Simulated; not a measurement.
Results of LC-ωPBE (PAW) for litharge SnO.

Input:

Input:
```yaml
crystal:
  lattice:
    - [3.801, 0.0, 0.0]
    - [0.0, 3.801, 0.0]
    - [0.0, 0.0, 4.835]
  atoms:
    - { symbol: Sn, position: [0.5, 0.0, 0.7631] }
    - { symbol: Sn, position: [0.0, 0.5, 0.2369] }
    - { symbol: O, position: [0.5, 0.5, 0.0] }
    - { symbol: O, position: [0.0, 0.0, 0.0] }
basis:
  ecutwfc: 460
  ecutrho_ratio: 4
  xc_grid: 2
kpoints:
  mp_grid: { grid: [8, 8, 6] }
hamiltonian:
  xc: lc_wpbe
  dispersion: none
  pseudopotentials: { kind: paw }
scf:
  occupations: { method: fermi_dirac, width: 0.01 }
  convergence: { dr2_threshold: 0.0000000004 }
output:
  forces: true
  stress: true
  eigenvalues: true
```

Question: How many irreducible k-points, plane waves at Γ does the program set up, and what pressure does the run end with?

Answer: 60 irreducible k-points, 1577 plane waves at Γ; P = -2.33 GPa, so the cell is stretched and would shrink at this level.

Output (set-up and result lines):

```
WARN output.stress: scf.exx.energy_threshold = 1e-6 eV is looser than the 4e-8 eV advised for a stress under a hybrid functional (1e-8 eV for each atom of the …
Crystal: 4 atoms, lattice volume = 69.854 Å³
Basis set: ecut = 460 eV, 1577 PW (Γ), exchange–correlation on 54×54×72 points (8 copies of the dense FFT grid, shifted against one another)
Bands: 24, of which v1, the nominal top of the filled ones, is band 20 counted from 1 (19 counted from 0)
Symmetry: 16 space group operations
Space group: P4/nmm (ITA 129), of the structure as read, at distance tolerance 4.1e-5 Å
k-points: 60 of 384
SCF iter   1: F=—  HF=-13183.362970 eV  |F-HF|=—  |Δ(HF+E_count)|=         —  Δρ=1.99e-3  dr2=1.72e-3
SCF iter   2: F=—  HF=-13183.364766 eV  |F-HF|=—  |Δ(HF+E_count)|=   1.80e-3  Δρ=1.01e-3  dr2=3.32e-4
  ...
Crystal: 4 atoms, lattice volume = 69.854 Å³
Initial density: handed on by an earlier stage of this run
Functional: x = pbe(κ = 0.804, μ = 0.2195149727645171) + 1 (exact − pbe) at long range (ω = 0.7558904498503081 Å⁻¹), c = pbe(β = 0.06672455060314922)
SCF 2 converged in 8 iterations: F = -13181.073418 eV  dr2 = 3.29e-11
Crystal: 4 atoms, lattice volume = 69.854 Å³
Crystal: 4 atoms, lattice volume = 69.854 Å³
Crystal: 4 atoms, lattice volume = 69.854 Å³
SCF iter   4: F=—  HF=-13181.208346 eV  |F-HF|=—  |Δ(HF+E_count)|=  4.29e-10  Δρ=8.82e-7  dr2=4.21e-10
SCF iter   5: F=-13181.208346 eV  HF=-13181.208346 eV  |F-HF|=2.36e-11  |Δ(HF+E_count)|=  1.31e-10  Δρ=2.55e-7  dr2=2.44e-11
SCF 5 converged in 5 iterations: F = -13181.208346 eV  dr2 = 2.44e-11
Free energy (F): -13181.208346 eV
Internal energy: -13181.208346 eV  (E = F + TS)
E sigma→0 (E₀):  -13181.208346 eV
Fermi energy:    10.024100 eV
--- Forces (eV/Å), atoms counted from 1 ---
  atom   1  Sn     0.00000000     0.00000000     0.48245231
  atom   2  Sn     0.00000000     0.00000000    -0.48245231
  atom   3  O     -0.00000000     0.00000000    -0.00000000
  atom   4  O      0.00000000     0.00000000    -0.00000000
--- Stress (GPa, compression-positive) ---
       -2.701364       0.000000       0.000000
        0.000000      -2.701364       0.000000
        0.000000       0.000000      -1.576839
  P = ⅓ Tr σ = -2.3265 GPa (-23.265 kbar)
```

The PAW data were made under PBE.

Note: cell and atoms aren't relaxed at this level (largest force 0.48 eV/Å, pressure -2.3 GPa).

The program is an electronic-structure code.
